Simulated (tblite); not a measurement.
Input of a run (GFN2-xTB geometry optimisation, gas phase (tblite 0.8.0)), started from a force field or distance geometry:
```
{"job": {"kind": "relax", "xc": "GFN2-xTB", "basis": "xTB"}, "charge": 0, "multiplicity": 2}
C     -1.870900     0.334900     0.739200
C     -0.821800    -0.706500     0.704700
C     -0.024700    -0.750900    -0.598700
C      0.773300     0.526400    -0.892000
C      1.971400     0.687700     0.027000
O      2.369800    -0.152000     0.813900
H     -2.169500     0.783200     1.683000
H     -2.512100     0.501800    -0.117100
H     -1.290100    -1.688100     0.870900
H     -0.143300    -0.553900     1.564000
H      0.632800    -1.617900    -0.589300
H     -0.737900    -0.910100    -1.430200
H      1.152200     0.485700    -1.899500
H      0.157100     1.414900    -0.797300
H      2.509500     1.652900    -0.100500
```

Output (eV, eV/Å):
```
step      E/eV     max force
  0    -523.71729    1.612
  1    -523.74330    1.908
  2    -523.76400    0.268
  3    -523.76734    0.136
  4    -523.77030    0.118
  5    -523.77261    0.152
  6    -523.77424    0.118
  7    -523.77546    0.072
  8    -523.77621    0.067
  9    -523.77675    0.063
 10    -523.77724    0.051
 11    -523.77790    0.075
 12    -523.77883    0.106
 13    -523.77994    0.094
 14    -523.78097    0.065
 15    -523.78176    0.073
 16    -523.78245    0.076
 17    -523.78315    0.081
 18    -523.78377    0.051
 19    -523.78417    0.047
 20    -523.78438    0.047
 21    -523.78450    0.033
 22    -523.78459    0.022
 23    -523.78466    0.027
 24    -523.78473    0.026
 25    -523.78480    0.024
 26    -523.78487    0.020
 27    -523.78492    0.017
 28    -523.78497    0.022
 29    -523.78503    0.022
 30    -523.78511    0.021
 31    -523.78520    0.023
 32    -523.78528    0.020
 33    -523.78534    0.019
 34    -523.78540    0.020
 35    -523.78546    0.020
 36    -523.78553    0.021
 37    -523.78559    0.020
 38    -523.78565    0.020
 39    -523.78572    0.023
 40    -523.78580    0.021
 41    -523.78587    0.020
 42    -523.78592    0.021
 43    -523.78598    0.019
 44    -523.78603    0.020
 45    -523.78607    0.013
 46    -523.78609    0.010
 47    -523.78610    0.009
```

Question: Summarise the run.

Answer: The energy falls by 0.069 eV over 47 L-BFGS steps, the largest force on an atom goes from 1.61 to 0.009 eV/Å, and the atoms move by 0.072 Å rms after alignment. Among the bonds, C4–C5 and C5=O6 change most and about equally (-0.019 Å). Bonds longer at the end by more than 0.005 Å: 2 of 14; shorter: 8. Among the angles that change most is C2–C3–C4, from 114.2° to 111.0°. The energy never rose by more than 1e-5 eV on the way. The first step brought 38 % of the lowering.

Question: What are the final bond lengths?

Answer: C1–C2 1.472 Å, C2–C3 1.532 Å, C3–C4 1.527 Å, C4–C5 1.499 Å, C5=O6 1.198 Å, C1–H7 1.072 Å, C1–H8 1.073 Å, C2–H9 1.103 Å, C2–H10 1.093 Å, C3–H11 1.091 Å, C3–H12 1.092 Å, C4–H13 1.094 Å, C4–H14 1.095 Å, C5–H15 1.110 Å. Numbering counts from 1 in the input's order; the species is `[CH2]CCCC=O` [radical].

Its GFN2-xTB frequencies are all real (lowest 60 cm⁻¹).

The values belong to the conformer `[CH2:1][CH2:2][CH2:3][CH2:4][CH:5]=[O:6]`: C1–C2–C3–C4 64°, C2–C3–C4–C5 74°, C3–C4–C5–O6 3°.

All values are computed, not measured.

Wall-clock times with 15 atoms in the input: GFN2-xTB geometry optimisation, 0.22 s; GFN2-xTB harmonic vibrations run, 0.34 s. They ran on one thread of Arm Neoverse V1. This isn't a like-for-like benchmark. The hosts were shared with other jobs.
